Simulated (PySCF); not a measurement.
# Partial charges of `ClC1=CCCS1`

Species: C4H5ClS.
Z-matrix (Å and degrees, GFN2-xTB geometry), rows numbered from 1:
```
Cl
C   1  1.7092
C   2  1.3279  1  126.29
C   3  1.4982  2  115.11  1  -177.77
C   4  1.5308  3  107.63  2   -14.27
S   2  1.7637  1  118.52  3  -179.66
H   3  1.0751  2  123.83  1    -0.37
H   4  1.0913  3  111.06  2  -135.27
H   4  1.0949  3  109.17  2   106.13
H   5  1.0871  4  113.03  3   138.75
H   5  1.0900  4  111.67  3   -97.66
```

Density: PBE0/pcSseg-1 (PySCF); schemes: Mulliken, IAO, Hirshfeld and ESP-fitted. Geometry: GFN2-xTB, one conformer, isolated molecule.

Problem. Give the atomic charges in each scheme.

Solution. In e; atoms taken as equivalent share a row and are averaged (×n: the atom named and its like, n in all):

```tsv
atom	environment	Mulliken	IAO	Hirshfeld	ESP-fitted
Cl1	vinyl chlorine	-0.044	+0.009	-0.020	+0.011
C2	vinylic C–Cl carbon	-0.298	-0.141	-0.018	-0.197
C3	alkene CH carbon	-0.028	-0.202	-0.081	+0.028
C4	allylic carbon	-0.166	-0.260	-0.064	-0.185
C5	sp3 carbon bound to sulfur	-0.327	-0.337	-0.061	-0.057
S6	sulfide sulfur	+0.144	+0.141	+0.004	-0.085
H7	vinylic hydrogen	+0.101	+0.167	+0.052	+0.093
H8/H9	methylene hydrogen	+0.144	+0.152	+0.048	+0.095
H10/H11	methylene hydrogen	+0.165	+0.160	+0.046	+0.101
```

Mean size of the charges over all atoms: IAO 0.171 e, Mulliken 0.157 e, ESP-fitted 0.095 e, Hirshfeld 0.044 e. Each set sums to the total charge, 0, to within 0.001 e. The Hirshfeld scheme divides the density at each point in proportion to the densities of the neutral, spherically averaged free atoms.

Lowest charge. The schemes don't all agree: Mulliken C5 (-0.327); IAO C5 (-0.337); Hirshfeld C3 (-0.081); ESP-fitted C2 (-0.197).

Highest charge. The schemes don't all agree: Mulliken H10/H11 (+0.165); IAO H7 (+0.167); Hirshfeld H7 (+0.052); ESP-fitted H10/H11 (+0.101).

Problem. How many electrons does the ESP-fitted scheme count on C2?

Solution. Z − q = 6 − (-0.197) = 6.197.

Problem. How closely do the schemes follow one another over all atoms?

Solution. Correlation coefficient and root-mean-square difference: IAO with Hirshfeld 0.93, 0.143 e; Mulliken with IAO 0.91, 0.080 e; Mulliken with ESP-fitted 0.76, 0.119 e; Mulliken with Hirshfeld 0.76, 0.145 e; IAO with ESP-fitted 0.68, 0.138 e; Hirshfeld with ESP-fitted 0.66, 0.085 e.

Timing: the PBE0/pcSseg-1 NMR shielding run behind this (11 atoms in its input) took 13 s (wall time) on one thread of Arm Neoverse V1, with a peak memory of 0.69 GiB. The host was shared with other jobs.
